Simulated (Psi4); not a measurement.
# C3H4F2 (SMILES F/C=C\CF) at wB97M-V/6-31G(d) (spherical functions)

What is the energy change on altering one bond length of C3H4F2 at wB97M-V/6-31G* (spherical functions)? The job is set up through a Python script.

The results are computed with Psi4 1.11.

2 further runs of the same task are left out: 2 set aside as unsound or not needed.

## Step 1: Starting point

C3H4F2 has 9 atoms, charge 0, and is taken as a singlet. SMILES: `F/C=C\CF`. The shape is that of a PBE0-D4/def2-TZVP optimisation. This is one conformer, not always the lowest.

Bond lengths: F1–C2 1.336 Å, C2–C3 1.320 Å, C3–C4 1.485 Å, C4–F5 1.387 Å, C2–H6 1.084 Å, C3–H7 1.084 Å, C4–H8 1.095 Å, C4–H9 1.091 Å. Some angles: F1–C2–C3 122.6°, C2–C3–C4 124.9°, C3–C4–F5 109.9°, F1–C2–H6 112.2°, C3–C2–H6 125.2°, C2–C3–H7 117.2°, C4–C3–H7 117.9°, C3–C4–H8 111.0°, C3–C4–H9 111.5°, F5–C4–H8 107.0°.

## Step 2: The energy at wB97M-V/6-31G(d) (spherical functions)

File run.py:

```python
import psi4

psi4.set_memory('2200 MB')
psi4.set_num_threads(1)
psi4.core.set_output_file('c3h4f2.out', False)

mol = psi4.geometry("""
F
C 1 1.336236
C 2 1.320348 1 122.6449
C 3 1.484622 2 124.87974 1 -0.08389
F 4 1.387442 3 109.85592 2 -124.72774
H 2 1.083636 3 125.19573 4 -179.58305
H 3 1.083967 2 117.17873 6 0.30447
H 4 1.094892 5 106.9992 3 120.60351
H 4 1.091431 8 109.11501 5 -116.85365
units angstrom
symmetry c1
no_reorient
no_com
""")

options = {'basis': '6-31G*', 'reference': 'rks', 'puream': True, 'e_convergence': 1e-09, 'd_convergence': 1e-08, 'scf_type': 'pk', 'dft_radial_points': 99, 'dft_spherical_points': 590}
psi4.set_options(options)

e_tot = psi4.energy("WB97M-V")
print('E =', round(e_tot, 9))
```

Command:

```sh
$ python run.py
```

c3h4f2.out:

```text
[...]
  Running in c1 symmetry.
[...]
  Nuclear repulsion =  168.442565641322005
[...]
  Multiplicity = 1
[...]
  Nalpha       = 20
  Nbeta        = 20
[...]
    Number of basis functions: 78
[...]
   @RKS iter   1:  -316.16603067440400   -6.17233e-01   5.37186e-03 ADIIS/DIIS
[...]
   @RKS iter  13:  -316.25061915131715   -3.41061e-13   1.48507e-09 DIIS
[...]
    Orbital Energies [Eh]
    ---------------------
    Doubly Occupied:
       1A    -24.928863     2A    -24.880551     3A    -10.443606
       4A    -10.425685     5A    -10.359840     6A     -1.360227
       7A     -1.305191     8A     -0.923433     9A     -0.811678
      10A     -0.705493    11A     -0.647723    12A     -0.615887
      13A     -0.592552    14A     -0.569878    15A     -0.569664
      16A     -0.524298    17A     -0.488633    18A     -0.436055
      19A     -0.435497    20A     -0.358773
[...]
  @RKS Final Energy:  -316.25061915131715
   => Energetics <=
    Nuclear Repulsion Energy =            168.4425656413220054
    One-Electron Energy =                -769.2448529991519308
    Two-Electron Energy =                 312.2076179397171245
    DFT Exchange-Correlation Energy =     -27.8174411631146086
    Empirical Dispersion Energy =           0.0000000000000000
    VV10 Nonlocal Energy =                  0.1614914299103374
    Total Energy =                       -316.2506191513171530
[...]
 Multipole Moments:
 ------------------------------------------------------------------------------------
     Multipole            Electronic (a.u.)      Nuclear  (a.u.)        Total (a.u.)
 ------------------------------------------------------------------------------------
 L = 1.  Multiply by 2.5417464519 to convert [e a0] to [Debye]
 Dipole X            :         -1.7530735            2.2604607            0.5073873
 Dipole Y            :         -0.0197185            0.4833088            0.4635902
 Dipole Z            :         -2.0121069            2.2445068            0.2323999
 Magnitude           :                                                    0.7255119
[...]
```

The script printed:

```text
E = -316.250619151
```

Run time: 2 min. Hardware: 1 thread of AMD EPYC 9R45 (Zen 5), shared host; peak memory 1.5 GiB.

## Step 3: The distorted shape at the same level

File c3h4f2.py:

```python
import psi4

psi4.set_memory(2200000000)
psi4.set_num_threads(1)
psi4.core.set_output_file('psi4.out', False)

mol = psi4.geometry("""
F
C 1 2.4052
C 2 1.320348 1 122.6449
C 3 1.484622 2 124.87974 1 -0.0839
F 4 1.387442 3 109.85592 2 -124.72774
H 2 1.083636 3 125.19573 4 -179.58305
H 3 1.083967 2 117.17873 6 0.30447
H 4 1.094892 5 106.9992 3 120.60351
H 4 1.091431 8 109.11501 5 -116.85365
symmetry c1
""")

psi4.set_options({
    'basis': '6-31G*',
    'puream': True,
    'e_convergence': 1e-09,
    'd_convergence': 1e-08,
    'scf_type': 'pk',
    'dft_radial_points': 99,
    'dft_spherical_points': 590,
})

result, w = psi4.energy('wb97m-v', molecule=mol, return_wfn=True)
print('E =', round(result, 9))
```

Command:

```sh
$ python c3h4f2.py
```

psi4.out:

```text
[...]
  Running in c1 symmetry.
[...]
  Nuclear repulsion =  150.372789130689341
[...]
  Multiplicity = 1
[...]
  Nalpha       = 20
  Nbeta        = 20
[...]
    Number of basis functions: 78
[...]
   @RKS iter   1:  -315.86687856158306   -9.64558e-01   8.06243e-03 DIIS/ADIIS
[...]
   @RKS iter  16:  -316.06766788158791   -2.16005e-12   4.19712e-09 DIIS
[...]
    Orbital Energies [Eh]
    ---------------------
    Doubly Occupied:
       1A    -24.906331     2A    -24.819207     3A    -10.493422
       4A    -10.453674     5A    -10.424212     6A     -1.330354
       7A     -1.148999     8A     -0.971125     9A     -0.841213
      10A     -0.711172    11A     -0.650550    12A     -0.614901
      13A     -0.592112    14A     -0.575529    15A     -0.473446
      16A     -0.464179    17A     -0.427872    18A     -0.402535
      19A     -0.400566    20A     -0.397666
[...]
  @RKS Final Energy:  -316.06766788158791
   => Energetics <=
    Nuclear Repulsion Energy =            150.3727891306893412
    One-Electron Energy =                -733.4005431057203168
    Two-Electron Energy =                 294.4583815061713494
    DFT Exchange-Correlation Energy =     -27.6616653610569543
    Empirical Dispersion Energy =           0.0000000000000000
    VV10 Nonlocal Energy =                  0.1633699483286507
    Total Energy =                       -316.0676678815879086
[...]
 Multipole Moments:
 ------------------------------------------------------------------------------------
     Multipole            Electronic (a.u.)      Nuclear  (a.u.)        Total (a.u.)
 ------------------------------------------------------------------------------------
 L = 1.  Multiply by 2.5417464519 to convert [e a0] to [Debye]
 Dipole X            :         -1.7558693            2.2604608            0.5045915
 Dipole Y            :         -0.4385199            0.4833086            0.0447887
 Dipole Z            :         -1.9470618            3.7378509            1.7907892
 Magnitude           :                                                    1.8610600
[...]
```

Standard output:

```text
E = -316.067667882
```

Wall time 2.4 min (1 thread of AMD EPYC 9R45 (Zen 5), shared host); peak memory 1.5 GiB.

## Step 4: Summary of results

At wB97M-V/6-31G* (spherical functions):

```
                                                         quantity          value
                                        first shape: total energy  -316.25062 Eh
                                       first shape: dipole moment         1.84 D
                                         first shape: HOMO energy       -9.76 eV
                                         first shape: LUMO energy        2.72 eV
                                       first shape: HOMO–LUMO gap       12.49 eV
                                    distorted shape: total energy  -316.06767 Eh
                                   distorted shape: dipole moment         4.73 D
                                     distorted shape: HOMO energy      -10.82 eV
                                     distorted shape: LUMO energy       -2.08 eV
                                   distorted shape: HOMO–LUMO gap        8.74 eV
energy change with the F1–C2 bond stretched from 1.336 to 2.405 Å       4.978 eV
```

In words: With the F1–C2 bond stretched from 1.336 to 2.405 Å the energy rises by 4.98 eV (115 kcal/mol). The first shape isn't relaxed at this level, so the change isn't measured from a minimum. A restricted reference can't describe the breaking bond well at this length.
